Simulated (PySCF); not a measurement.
H₃N, charge -1, doublet, at the geometry of the source list (a state made from the parent by changing its charge; the spin is typed, not shown lowest) (in this run its highest filled SCF level lies above zero, so its values depend strongly on the basis, on diffuse functions most of all). Base run: PBE/6-31G run with PySCF.

Input for PySCF:
```python
from pyscf import gto, scf, dft

mol = gto.Mole()
mol.atom = '''
    N     0.000900   -0.003900    0.275900
    H    -0.581200   -0.742400   -0.100500
    H    -0.353900    0.876100   -0.078500
    H     0.934200   -0.129900   -0.096900
'''
mol.basis = '6-31g'
mol.charge = -1
mol.spin = 1
mol.verbose = 3
mol.build()

mf = dft.UKS(mol)
mf.xc = 'pbe'
mf.kernel()
mo_i, mo_e, stable_i, stable_e = mf.stability(internal=True, external=False, return_status=True, nroots=6, tol=1e-6)
print('internally stable:', stable_i, ' externally stable:', stable_e)
if not stable_i:
    umf = mf.copy()
    umf.scf_summary = {}
    umf.kernel(umf.make_rdm1(mo_i, mf.mo_occ))
```

The bond that is stretched is that between atoms 2 and 1. A test that says stable can miss a lower solution.

Each row names what was changed in the base input (with any setting that the change needs).

| change | ΔE vs base (eV) | <S^2> | stability test says |
|---|---|---|---|
| base | 0.00 | 0.751 | internally stable (external not tested) |
| bond × 1.25 | -0.13 | 0.752 | internally stable (external not tested) |
| bond × 1.5 | -0.11 | 0.752 | internally stable (external not tested) |
| bond × 1.8 | -0.11 | 0.752 | internally stable (external not tested) |
| bond × 2.2 | -0.05 | 0.752 | internally stable (external not tested) |
| bond × 3.0 | -0.03 | 0.751 | internally stable (external not tested) |

On stretching, the SCF can end on different states; <S^2> shows the spin contamination of each.
